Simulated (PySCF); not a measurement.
All of these have the formula C7H6N2. Computed with PySCF 2.14.0, density-fitted response routines, TDDFT CAM-B3LYP/def2-SVPD, vertical, gas phase, core orbitals frozen in the response. Geometries: GFN2-xTB; one conformer of each isolated species. Triplets are in the Tamm–Dancoff approximation.

A. `N#Cc1ccc(N)cc1`
B. `Cc1cccc(C#N)n1`
C. `CC#Cc1cncnc1`
D. `C#CC#CC(/C=N\C)=N\[H]`

Lowest singlet levels (six at most, fewer where fewer were computed) with oscillator strengths:

1. 4.51 eV (f 0.006); 4.53 eV (f 0.000); 5.25 eV (f 0.038); 5.33 eV (f 0.403); 5.66 eV (f 0.000); 6.07 eV (f 0.000); T1 3.69 eV
2. 4.81 eV (f 0.001); 5.27 eV (f 0.129); 5.50 eV (f 0.002); 5.87 eV (f 0.114); 6.65 eV (f 0.000); 6.91 eV (f 0.569); T1 3.74 eV
3. 3.27 eV (f 0.000); 3.86 eV (f 0.001); 4.44 eV (f 0.088); 4.75 eV (f 0.002); 4.86 eV (f 0.000); 5.63 eV (f 0.164); T1 2.65 eV
4. 4.83 eV (f 0.024); 5.17 eV (f 0.426); 5.83 eV (f 0.002); 6.47 eV (f 0.224); 6.62 eV (f 0.004); 6.63 eV (f 0.016); T1 3.52 eV

Question: Which spectrum belongs to which structure?

Answer: 1 = C, 2 = B, 3 = D, 4 = A.
- A: S1 at 4.83 eV, HOMO→LUMO+1 (85%), HOMO-1→LUMO (14%); Löwdin shares by element: HOMO carbon 38% or more, nitrogen 23% or more (atoms not listed hold the other 39%); LUMO carbon 43% or more, nitrogen 11% or more (atoms not listed hold the other 46%); HOMO -7.68 and LUMO 0.03 eV.
- B: S1 at 4.81 eV, HOMO-1→LUMO (97%); Löwdin shares by element: HOMO carbon 64% or more (atoms not listed hold the other 36%); LUMO carbon 46% or more, nitrogen 14% or more (atoms not listed hold the other 40%); HOMO -9.10 and LUMO -0.87 eV; point group Cs, 1 of its 6 listed states under f = 0.0005.
- C: S1 at 4.51 eV, HOMO-1→LUMO+1 (91%); Löwdin shares by element: HOMO carbon 67% or more (atoms not listed hold the other 33%); LUMO carbon 56% or more (atoms not listed hold the other 44%); HOMO -8.40 and LUMO -0.37 eV.
- D: S1 at 3.27 eV, HOMO→LUMO (83%), HOMO→LUMO+2 (12%); Löwdin shares by element: HOMO nitrogen 56%, carbon 23% or more (atoms not listed hold the other 21%); LUMO carbon 38% or more, nitrogen 24% or more (atoms not listed hold the other 38%); HOMO -8.43 and LUMO -1.61 eV.
A and B have S1 within 0.03 eV of each other; their strongest listed levels stand at 5.17 eV (f 0.426) and 6.91 eV (f 0.569).

Run times: 4 timed runs behind this (TDDFT CAM-B3LYP/def2-SVPD; inputs of 15 atoms) took 38 to 80 s of wall time each, on one thread (processor not recorded).
